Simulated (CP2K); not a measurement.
# C3H3NS (thiazole): wB97X/6-31G(d) (spherical functions)

What is the energy change on altering one bond length of C3H3NS (thiazole) at wB97X/6-31G* (spherical functions)? 

The results are computed with CP2K 2026.2.

1 further run of the same task is left out (set aside as unsound or not needed).

## 1. The system as given

C3H3NS has 8 atoms, charge 0, and is taken as a singlet. SMILES: `c1cscn1`. Geometry: relaxed at PBE0-D4/def2-TZVP.

Bond lengths: C1–C2 1.361 Å, C2–S3 1.704 Å, S3–C4 1.716 Å, C1–N5 1.363 Å, C4–N5 1.296 Å, C1–H6 1.082 Å, C2–H7 1.079 Å, C4–H8 1.082 Å. Some angles: C1–C2–S3 109.5°, C2–C1–N5 115.8°, C2–S3–C4 89.4°, S3–C4–N5 115.0°, C1–N5–C4 110.4°, C1–C2–H7 128.7°, S3–C2–H7 121.8°, C2–C1–H6 124.8°, N5–C1–H6 119.4°, S3–C4–H8 121.0°.

## 2. The energy at wB97X/6-31G(d) (spherical functions)

Input file job.inp:

```
&GLOBAL
  PROJECT_NAME job
  RUN_TYPE ENERGY
  PRINT_LEVEL MEDIUM
&END

&FORCE_EVAL
  METHOD QUICKSTEP
  &DFT
    BASIS_SET_FILE_NAME ./6_31gs.basis
    POTENTIAL_FILE_NAME POTENTIAL
    &QS
      METHOD GAPW
      EPS_DEFAULT 1.0E-10
    &END
    &MGRID
      CUTOFF 280
      REL_CUTOFF 50
      NGRIDS 4
    &END
    &POISSON
      PERIODIC NONE
      POISSON_SOLVER MULTIPOLE
    &END
    &SCF
      SCF_GUESS ATOMIC
      EPS_SCF 1.0E-07
      MAX_SCF 100
      ADDED_MOS 5
      &DIAGONALIZATION
        ALGORITHM STANDARD
      &END
      &MIXING
        METHOD DIRECT_P_MIXING
        ALPHA 0.4
      &END
    &END
    &XC
      &XC_FUNCTIONAL
        &HYB_GGA_XC_WB97X
        &END
      &END
      &HF
        FRACTION 1.0
        &SCREENING
          EPS_SCHWARZ 1.0E-10
        &END
        &INTERACTION_POTENTIAL
          POTENTIAL_TYPE MIX_CL
          SCALE_COULOMB 0.157706
          SCALE_LONGRANGE 0.842294
          OMEGA 0.3
        &END
        &MEMORY
          MAX_MEMORY 1050
        &END
      &END
    &END
    &PRINT
      &MOMENTS
        PERIODIC F
        REFERENCE COM
        MAX_MOMENT 1
      &END
      &MO ON
        ENERGIES T
        OCCUPATION_NUMBERS T
        NDIGITS 6
        &EACH
          QS_SCF 0
        &END
        ADD_LAST NUMERIC
      &END
      &LOWDIN ON
      &END
      &HIRSHFELD OFF
      &END
    &END
  &END
  &SUBSYS
    &CELL
      ABC 10.1 10.6 9.1
      PERIODIC NONE
    &END
    &COORD
      C     -0.315900     0.794600     0.466600
      C      0.996500     0.480400     0.288700
      S      1.117900    -0.982000    -0.578300
      C     -0.594400    -1.067400    -0.640100
      N     -1.212700    -0.085900    -0.061700
      H     -0.675700     1.673200     0.985500
      H      1.870300     1.021500     0.615600
      H     -1.093800    -1.891400    -1.132100
    &END
    &TOPOLOGY
      &CENTER_COORDINATES
      &END
    &END
    &KIND C
      BASIS_SET 6-31Gs
      POTENTIAL ALL
      LEBEDEV_GRID 194
      RADIAL_GRID 100
    &END
    &KIND S
      BASIS_SET 6-31Gs
      POTENTIAL ALL
      LEBEDEV_GRID 194
      RADIAL_GRID 100
    &END
    &KIND N
      BASIS_SET 6-31Gs
      POTENTIAL ALL
      LEBEDEV_GRID 194
      RADIAL_GRID 100
    &END
    &KIND H
      BASIS_SET 6-31Gs
      POTENTIAL ALL
      LEBEDEV_GRID 194
      RADIAL_GRID 100
    &END
  &END
&END
```

Run with:

```
$ OMP_NUM_THREADS=1 cp2k.psmp -i job.inp > job.out 2>&1
```

Output, cut to the lines that bear on the results:

```text
CP2K| version string:                                       CP2K version 2026.2
[...]
 GLOBAL| Method name                                                        CP2K
[...]
 GLOBAL| Run type                                                         ENERGY
[...]
 DFT| Spin restricted Kohn-Sham (RKS) calculation                            RKS
 DFT| Multiplicity                                                             1
[...]
 DFT| Charge                                                                   0
[...]
 FUNCTIONAL| HYB_GGA_XC_WB97X:
[...]
 QS| Method:                                                                GAPW
[...]
 QS| Density cutoff [a.u.]:                                                140.0
[...]
 QS| Relative density cutoff [a.u.]:                                        25.0
[...]
                             - Atoms:                                          8
[...]
                             - Spherical basis functions:                     80
[...]
 Number of electrons:                                                         44
[...]
     1 P_Mix/Diag. 0.40E+00    5.1     0.50048025      -570.6210083019 -5.71E+02
[...]
    18 DIIS/Diag.  0.83E-07    1.0     0.00000005      -568.9738857089 -2.27E-13
  *** SCF run converged in    18 steps ***
[...]
  Overlap energy of the core charge distribution:               0.00000743802348
  Self energy of the core charge distribution:               -311.31273060578644
  Core Hamiltonian energy:                                   -256.10743301458291
  Hartree energy:                                              90.27359142799814
  Exchange-correlation energy:                                 -6.85743100470902
  Hartree-Fock Exchange energy:                               -13.45884638776767
[...]
                     Mulliken Population Analysis
 #  Atom  Element  Kind  Atomic population                           Net charge
       1     C        1          5.993448                              0.006552
       2     C        1          6.393158                             -0.393158
       3     S        2         15.736454                              0.263546
       4     C        1          6.177536                             -0.177536
       5     N        3          7.308535                             -0.308535
       6     H        4          0.816737                              0.183263
       7     H        4          0.785045                              0.214955
       8     H        4          0.789086                              0.210914
 # Total charge                             44.000000                  0.000000
[...]
  Dipole moment [Debye]
    X=  0.1518408E+01 Y=  0.4390346E-02 Z=  0.1085507E-01  Total=      1.5184529
 ENERGY| Total FORCE_EVAL ( QS ) energy [hartree]           -568.973885708899388
[...]
```

Wall time 24 s (1 thread of Arm Neoverse V1, shared host); peak memory 0.59 GiB.

## 3. The distorted shape

Input file gas.inp:

```
&GLOBAL
    PROJECT_NAME gas
    RUN_TYPE ENERGY
    PRINT_LEVEL MEDIUM
&END

&FORCE_EVAL
    METHOD QS
    &DFT
        BASIS_SET_FILE_NAME ./6_31gs.basis
        POTENTIAL_FILE_NAME POTENTIAL
        CHARGE 0
        MULTIPLICITY 1
        &QS
            METHOD GAPW
            EPS_DEFAULT 1.0E-10
        &END
        &MGRID
            CUTOFF 280
            REL_CUTOFF 50
            NGRIDS 4
        &END
        &POISSON
            PERIODIC NONE
            POISSON_SOLVER MULTIPOLE
        &END
        &SCF
            SCF_GUESS ATOMIC
            EPS_SCF 1.0E-07
            MAX_SCF 80
            ADDED_MOS 3
            &DIAGONALIZATION
                ALGORITHM STANDARD
            &END
            &MIXING
                METHOD DIRECT_P_MIXING
                ALPHA 0.4
            &END
        &END
        &XC
            &XC_FUNCTIONAL
                &HYB_GGA_XC_WB97X
                &END
            &END
            &HF
                FRACTION 1.0
                &SCREENING
                    EPS_SCHWARZ 1.0E-10
                    SCREEN_ON_INITIAL_P F
                &END
                &INTERACTION_POTENTIAL
                    POTENTIAL_TYPE MIX_CL
                    SCALE_COULOMB 0.157706
                    SCALE_LONGRANGE 0.842294
                    OMEGA 0.3
                &END
                &MEMORY
                    MAX_MEMORY 1050
                &END
            &END
        &END
        &PRINT
            &MOMENTS
                PERIODIC F
                REFERENCE COM
                MAX_MOMENT 1
            &END
            &MO ON
                ENERGIES T
                OCCUPATION_NUMBERS T
                NDIGITS 6
                &EACH
                    QS_SCF 0
                &END
                ADD_LAST NUMERIC
            &END
            &LOWDIN ON
            &END
            &HIRSHFELD OFF
            &END
        &END
    &END
    &SUBSYS
        &CELL
            ABC [angstrom] 10.1 11 9.4
            PERIODIC NONE
        &END
        &COORD
            SCALED T
            C    0.43616832   0.56218818   0.54363691
            C    0.56610891   0.53362455   0.52471138
            S    0.57812871   0.40067909   0.43247734
            C    0.40859406   0.39291545   0.42590287
            N    0.34737624   0.48214273   0.48743479
            H    0.38273426   0.68199364   0.62643755
            H    0.65262376   0.58281545   0.55948798
            H    0.35914851   0.31800636   0.37356245
        &END
        &KIND C
            BASIS_SET 6-31Gs
            POTENTIAL ALL
            LEBEDEV_GRID 194
            RADIAL_GRID 100
        &END
        &KIND S
            BASIS_SET 6-31Gs
            POTENTIAL ALL
            LEBEDEV_GRID 194
            RADIAL_GRID 100
        &END
        &KIND N
            BASIS_SET 6-31Gs
            POTENTIAL ALL
            LEBEDEV_GRID 194
            RADIAL_GRID 100
        &END
        &KIND H
            BASIS_SET 6-31Gs
            POTENTIAL ALL
            LEBEDEV_GRID 194
            RADIAL_GRID 100
        &END
    &END
&END
```

Run with:

```
$ OMP_NUM_THREADS=1 cp2k.psmp gas.inp > gas.out
```

Output, cut to the lines that bear on the results:

```text
CP2K| version string:                                       CP2K version 2026.2
[...]
 GLOBAL| Method name                                                        CP2K
[...]
 GLOBAL| Run type                                                         ENERGY
[...]
 DFT| Spin restricted Kohn-Sham (RKS) calculation                            RKS
 DFT| Multiplicity                                                             1
[...]
 DFT| Charge                                                                   0
[...]
 FUNCTIONAL| HYB_GGA_XC_WB97X:
[...]
 QS| Method:                                                                GAPW
[...]
 QS| Density cutoff [a.u.]:                                                140.0
[...]
 QS| Relative density cutoff [a.u.]:                                        25.0
[...]
                             - Atoms:                                          8
[...]
                             - Spherical basis functions:                     80
[...]
 Number of electrons:                                                         44
[...]
     1 P_Mix/Diag. 0.40E+00    5.1     0.45759159      -570.3731186249 -5.70E+02
[...]
    18 DIIS/Diag.  0.13E-06    1.1     0.00000007      -568.8914178635 -7.96E-13
  *** SCF run converged in    18 steps ***
[...]
  Overlap energy of the core charge distribution:               0.00000635854563
  Self energy of the core charge distribution:               -311.31273060578644
  Core Hamiltonian energy:                                   -256.44135679848279
  Hartree energy:                                              90.57930614657967
  Exchange-correlation energy:                                 -6.75308497554735
  Hartree-Fock Exchange energy:                               -13.41904551726136
[...]
  Dipole moment [Debye]
    X=  0.1623924E+01 Y= -0.3552783E+00 Z= -0.2038748E+00  Total=      1.6747887
 ENERGY| Total FORCE_EVAL ( QS ) energy [hartree]           -568.891417863471020
[...]
```

It took 25 s on 1 thread of Arm Neoverse V1, shared host; peak memory 0.63 GiB.

## 4. Outcome

At wB97X/6-31G* (spherical functions):

| quantity | value |
| --- | --- |
| first shape: total energy | -568.97389 Eh |
| first shape: dipole moment | 1.52 D |
| first shape: HOMO energy | -9.43 eV |
| first shape: LUMO energy | 1.68 eV |
| first shape: HOMO–LUMO gap | 11.10 eV |
| distorted shape: total energy | -568.89142 Eh |
| distorted shape: dipole moment | 1.67 D |
| distorted shape: HOMO energy | -9.54 eV |
| distorted shape: LUMO energy | 1.56 eV |
| distorted shape: HOMO–LUMO gap | 11.10 eV |
| energy change with the C1–H6 bond stretched from 1.082 to 1.623 Å | 2.244 eV |

With the C1–H6 bond stretched from 1.082 to 1.623 Å the energy rises by 2.24 eV (217 kJ/mol). The first shape isn't relaxed at this level, so the change isn't measured from a minimum.
